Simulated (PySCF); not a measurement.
Structure problem from calculated spectra and properties.

Formula: C8H10O.

* Dipole: 1.42 D [PBE0/pcSseg-1]
* NMR, other nuclei: isotropic shieldings of nuclei other than C and H, by class: 204 (1 O) ppm [GIAO PBE0/pcSseg-1]
* Rotational structure: rotational constants A, B, C: 4.942, 0.923, 0.786 GHz [GFN2-xTB]
* 1H NMR: chemical shifts (computed TMS as zero) by class: 7.58 (2 H), 7.17 (1 H), 7.04 (2 H), 3.96 (2 H), 1.54 (3 H) ppm [GIAO PBE0/pcSseg-1]
* 13C NMR: chemical shifts (computed TMS as zero) by class: 166.1 (1 C), 134.8 (2 C), 125.1 (1 C), 118.2 (2 C), 65.0 (1 C), 17.7 (1 C) ppm [GIAO PBE0/pcSseg-1]

The electronic properties come from PySCF, for the isolated species, density fitting. Levels stand in brackets. Isolated species at its GFN2-xTB geometry (one conformer only). Each NMR value is the plain mean over a class of atoms that symmetry, rotation or inversion makes alike.

Task: Propose a structure and show how it fits.

Result: Numbering: `[CH3:1][CH2:2][O:3][c:4]1[cH:5][cH:6][cH:7][cH:8][cH:9]1`. Its formula, C8H10O, gives 4 degrees of unsaturation: 1 ring and 3 π bonds in the structure found (Kekulé form). 8 carbons fall into 6 classes; from least to most shielded: aromatic carbon bearing oxygen [C4] (166.1 ppm), aromatic CH carbon [C6/C8] (134.8 ppm, 2 C), aromatic CH carbon [C7] (125.1 ppm), aromatic CH carbon [C5/C9] (118.2 ppm, 2 C, up to 10.8 ppm apart in this geometry), chain sp3 carbon bound to oxygen [C2] (65.0 ppm), methyl carbon [C1] (17.7 ppm). Hydrogen classes from least to most shielded: 2 H on the meta carbons, C6/C8 (7.58 ppm), 1 H on the para carbon, C7 (7.17 ppm), 2 H on the ortho carbons, C5/C9 (7.04 ppm), 2 H on an sp3 carbon bound to oxygen, C2 (3.96 ppm), 3 H on a methyl carbon, C1 (1.54 ppm, a mean of values up to 0.5 ppm apart in this geometry). The other shieldings belong to: 204 ppm, aryl ether oxygen [O3]. The optimised geometry has point group Cs and is an asymmetric top. Structure: `CCOc1ccccc1`. Computed isomers that give other values at the same levels: `COCc1ccccc1` (13C chemical shifts (computed TMS as zero) by class: 145.7 (1 C), 134.1 (2 C), 134.0 (2 C), 133.3 (1 C), 78.8 (1 C), 57.9 (1 C) ppm); `CCc1ccccc1O` (13C chemical shifts (computed TMS as zero) by class: 160.6 (1 C), 136.5 (1 C), 135.8 (1 C), 132.2 (1 C), 125.7 (1 C), 117.9 (1 C), 29.0 (1 C), 18.8 (1 C) ppm); `C[C@@H](O)c1ccccc1` (13C chemical shifts (computed TMS as zero) by class: 154.6 (1 C), 134.2 (2 C), 132.2 (1 C), 129.4 (2 C), 76.1 (1 C), 32.1 (1 C) ppm). The assignments are read from this structure; whether some other isomer fits the data as well wasn't checked.

Conformer computed: `[CH3:1][CH2:2][O:3][c:4]1[cH:5][cH:6][cH:7][cH:8][cH:9]1`: C1–C2–O3–C4 -179°, C2–O3–C4–C5 179°.

Cost: 4 timed runs behind this (PBE0/pcSseg-1 NMR shielding; inputs of 19 atoms) took 32 to 44 s of wall time each, on one thread (processor not recorded).
